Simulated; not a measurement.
We consider HgO (Pnma, No. 62), described by PBE0 (plane waves, PAW).

Run with plane-wave cutoff 500 eV, 4×4×6 k mesh (along the axes of the cell as run), gaussian smearing 0.02 eV, scalar-relativistic PAW data made under PBE.

Cell (relaxed with PBEsol):

```yaml
crystal:
  lattice:
    - [6.61609, 0.00000, 0.00000]
    - [0.00000, 5.55422, 0.00000]
    - [0.00000, 0.00000, 3.57877]
  atoms:
    - { symbol: Hg, position: [0.61503, 0.75000, 0.74691] }
    - { symbol: Hg, position: [0.38497, 0.25000, 0.25309] }
    - { symbol: Hg, position: [0.88497, 0.25000, 0.24691] }
    - { symbol: Hg, position: [0.11503, 0.75000, 0.75309] }
    - { symbol: O, position: [0.86346, 0.75000, 0.07701] }
    - { symbol: O, position: [0.13654, 0.25000, 0.92299] }
    - { symbol: O, position: [0.63654, 0.25000, 0.57701] }
    - { symbol: O, position: [0.36346, 0.75000, 0.42299] }
```

Task: Predict the band gap.

Result: 
- band gap = 3.24 eV (on the SCF k mesh)

Note: cell and atoms aren't relaxed at this level (largest force component 0.16 eV/Å, pressure 1.2 GPa); the cell has widely spaced layers and the level no dispersion term, so their spacing and the moduli can rest on weak binding.

Spin–orbit coupling is not included.
